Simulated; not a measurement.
A set of related cells and their volume per atom.

Cell A: poly(vinylidene fluoride), (CH₂CF₂)ₙ, with trans-gauche chains as in its α phase (P2₁/c), 24 atoms in the cell; the start was built by hand, k-point mesh 7×7×4 on the run's own vectors.
```
CELL_PARAMETERS angstrom
      0.03638     0.00000     4.66041
      4.95010     0.00000     0.03906
      0.00000     9.62302     0.00000
ATOMIC_POSITIONS crystal
  C  0.31940 0.82312 0.68822
  F  0.20983 0.71995 0.56471
  F  0.30054 0.10159 0.67258
  C  0.63432 0.73348 0.69068
  C  0.81940 0.82312 0.81178
  F  0.70983 0.71995 0.93529
  F  0.80054 0.10159 0.82742
  C  0.13432 0.73348 0.80932
  H  0.64296 0.51211 0.68646
  H  0.72911 0.80731 0.59399
  H  0.22911 0.80731 0.90601
  H  0.14296 0.51211 0.81354
  C  0.18060 0.17688 0.18822
  F  0.29017 0.28005 0.06471
  F  0.19946 0.89841 0.17258
  C  0.86568 0.26652 0.19068
  C  0.68060 0.17688 0.31178
  F  0.79017 0.28005 0.43529
  F  0.69946 0.89841 0.32742
  C  0.36568 0.26652 0.30932
  H  0.85704 0.48789 0.18646
  H  0.77089 0.19269 0.09399
  H  0.27089 0.19269 0.40601
  H  0.35704 0.48789 0.31354
```

Cell B: poly(vinylidene fluoride) with all-trans chains as in its polar β phase (Amm2), 6 atoms in the cell; the start was built by hand, k-point mesh 14×8×8 on the run's own vectors.
```xyz
6
Lattice="2.5807 0.0000 0.0000 0.0000 0.0000 -4.7702 0.0000 4.2739 2.3851" Properties=species:S:1:pos:R:3 pbc="T T T"
C      0.0000     4.2739     2.0335
F      0.0000     3.1719     1.1900
F      0.0000     1.1020    -1.1951
C      1.2903     0.0000    -4.2942
H      1.2903     3.3892    -1.2619
H      1.2903     0.8847    -3.6469
```

Computed with an electronic-structure code (plane waves, PAW), the program's default PAW set. Each column's cells are at rest at that level. The structures are the rest points that the relaxations reached, not proven lowest. Larger cells are relaxed from a start prepared with the learned potential CHGNet, on a coarser mesh till forces fall under 0.03 eV/Å, which some starts already meet. The meshes named are those of the closing points.

Values (Å³):

| system | PBE+D3(BJ) | r2SCAN+D4 (own geometry) |
|---|---|---|
| A | 9.25 | 8.66 |
| B | 8.77 | 8.18 |

With PBE+D3(BJ) the value of A exceeds that of B by 0.48 Å³. With r2SCAN+D4 (own geometry) the value of A exceeds that of B by 0.48 Å³.

The program is an electronic-structure code.
